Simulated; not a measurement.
This geometry of C3H6OS (11 atoms, charge 0, multiplicity 1) is a first-order saddle point.

The calculation used RKS PBE/def2-SVP.

```xyz
11
Properties=species:S:1:pos:R:3
C -1.024 -0.919 0.195
C 0.263 -0.199 0.319
O 1.174 -0.769 1.125
C 0.534 0.999 -0.391
S -0.741 1.988 -1.256
H -1.802 -0.375 0.778
H -0.948 -1.961 0.557
H -1.384 -0.867 -0.855
H 1.959 -0.184 1.178
H 1.480 1.512 -0.109
H 0.554 0.719 -1.520
```

Problem. Which two structures does it join? (They come from a converged band through this point; their orientation in space is the band's.)

Solution. Bonds broken: C2–S5, C4–H11. Bonds formed: S5–H11.

First end point:

```xyz
11
Properties=species:S:1:pos:R:3
C -1.022 -0.917 0.099
C 0.088 0.088 0.294
O 0.844 -0.244 1.405
C 0.734 0.738 -0.880
S -0.331 1.907 0.059
H -1.665 -0.953 0.999
H -0.581 -1.925 -0.048
H -1.641 -0.658 -0.779
H 1.439 0.510 1.588
H 1.823 0.920 -0.825
H 0.378 0.477 -1.893
```

Last end point:

```xyz
11
Properties=species:S:1:pos:R:3
C -1.029 -0.953 0.301
C 0.229 -0.159 0.457
O 0.985 -0.610 1.498
C 0.619 0.896 -0.313
S -0.393 1.636 -1.564
H -1.683 -0.819 1.188
H -0.786 -2.033 0.241
H -1.577 -0.637 -0.605
H 1.783 -0.050 1.559
H 1.577 1.397 -0.078
H 0.341 1.276 -2.663
```

Problem. How far does it lie above each of them?

Solution. 1.51 eV above the first and 1.52 eV above the second. This is the barrier of this one path; another mechanism may lie lower. The orbitals stay closed-shell, which can raise the energy where a bond breaks towards radicals; this wasn't checked here.

Run time: 9.3 min on 2 threads of Arm Neoverse N1, on a shared host, peak memory 0.15 GiB.
